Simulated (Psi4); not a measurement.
# MgCl2 (SMILES [Cl][Mg][Cl]): a first try and a second

Wanted: a single-point energy of MgCl2, UMP2/CBS (density fitting, density fitting for correlation, extrapolation mp2/cc-pv[dt]z).

Program for the calculation: Psi4 1.11.

4 further runs of the same task are left out: 1 that didn't finish, 3 set aside as unsound or not needed.

## (1) The system as given

MgCl2 has 3 atoms, charge 0, and is taken as a singlet. As SMILES, `[Cl][Mg][Cl]`. Geometry: a GFN2-xTB relaxation, a rough one for these elements and not checked as a minimum.

Bond lengths: Mg1–Cl2 2.121 Å, Mg1–Cl3 2.119 Å. Angles: Cl2–Mg1–Cl3 178.9°.

## (2) The input as first written

File job.dat:

```
memory 1.6 GB

molecule geom {
  0 1
  Mg    -0.012090    -0.006970    -0.000690
  Cl    -0.010090    -0.016320     2.119970
  Cl     0.022170     0.023290    -2.119290
  symmetry c1
}

set reference uhf
set freeze_core true
set maxiter 6

energy("mp2/cc-pv[dt]z")
print_variables()
```

Started as:

```sh
$ psi4 job.dat job.out -n 1
```

job.out:

```text
Psi4 1.11 release

  //>>>>>>>>>>>>>>>>>>>>>>>>>>>>>>>>>>>//
  //          CBS Computations         //
  //<<<<<<<<<<<<<<<<<<<<<<<<<<<<<<<<<<<//
```

It took 3.3 s on 1 thread of AMD EPYC 9R45 (Zen 5), shared host; peak memory 0.4 GiB.

## (3) Reading the log

No converged result was reached.

The telling line is `psi4.driver.p4util.exceptions.SCFConvergenceError: Could not converge SCF`. The fault: the iteration cap is too low for convergence. To mend it: iteration cap at its default in place of 6.

## (4) Try two

File input.in:

```
memory 1.6 GB

molecule {
  0 1
  Mg    -0.012090    -0.006970    -0.000690
  Cl    -0.010090    -0.016320     2.119970
  Cl     0.022170     0.023290    -2.119290
  units angstrom
  symmetry c1
}

set {
  reference uhf
  freeze_core true
}

E, wfn = energy('mp2/cc-pv[dt]z', return_wfn=True)
```

Started as:

```sh
$ psi4 -n 1 input.in input.out
```

input.out:

```text
[...]
  Running in c1 symmetry.
[...]
  Nuclear repulsion =  137.919675666028354
[...]
  Multiplicity = 1
[...]
  Nalpha       = 23
  Nbeta        = 23
[...]
    Number of basis functions: 102
[...]
   @DF-UHF iter   1: -1118.77393655560536   -6.69197e-01   3.01272e-03 ADIIS/DIIS
[...]
   @DF-UHF iter   9: -1118.78289367027469   -3.63798e-12   3.28713e-09 DIIS
[...]
   @S^2 Observed:               -3.552713679E-14
[...]
    Orbital Energies [Eh]
    ---------------------
    Alpha Occupied:
       1A   -104.799406     2A   -104.799311     3A    -49.097107
       4A    -10.527739     5A    -10.527606     6A     -7.994411
       7A     -7.994279     8A     -7.992704     9A     -7.992704
      10A     -7.992576    11A     -7.992576    12A     -3.839380
      13A     -2.360435    14A     -2.358952    15A     -2.358952
      16A     -1.057406    17A     -1.051890    18A     -0.512138
      19A     -0.481391    20A     -0.456205    21A     -0.456204
      22A     -0.451671    23A     -0.451669
    Alpha Virtual:
      24A      0.029358    25A      0.067839    26A      0.067904
[...]
  @DF-UHF Final Energy: -1118.78289367027469
   => Energetics <=
    Nuclear Repulsion Energy =            137.9196756660283540
    One-Electron Energy =               -1826.3117144252689741
    Two-Electron Energy =                 569.6091450889659882
    Total Energy =                      -1118.7828936702746887
  UHF NO Occupations:
  HONO-2 :   21  A 2.0000000
  HONO-1 :   23  A 2.0000000
[...]
 Multipole Moments:
 ------------------------------------------------------------------------------------
     Multipole            Electronic (a.u.)      Nuclear  (a.u.)        Total (a.u.)
 ------------------------------------------------------------------------------------
 L = 1.  Multiply by 2.5417464519 to convert [e a0] to [Debye]
 Dipole X            :          0.0353931            0.0100054            0.0453985
 Dipole Y            :         -0.0026519           -0.0004924           -0.0031443
 Dipole Z            :          0.0000000           -0.0000000            0.0000000
 Magnitude           :                                                    0.0455073
[...]
```

Run time: 4.5 s. Hardware: 1 thread of AMD EPYC 9R45 (Zen 5), shared host; peak memory 0.4 GiB.

## (5) Results

At UMP2/CBS (density fitting, density fitting for correlation, extrapolation mp2/cc-pv[dt]z):

| quantity | value |
| --- | --- |
| total energy | -1119.27715 Eh |
| correlation energy | -454.0 mEh |
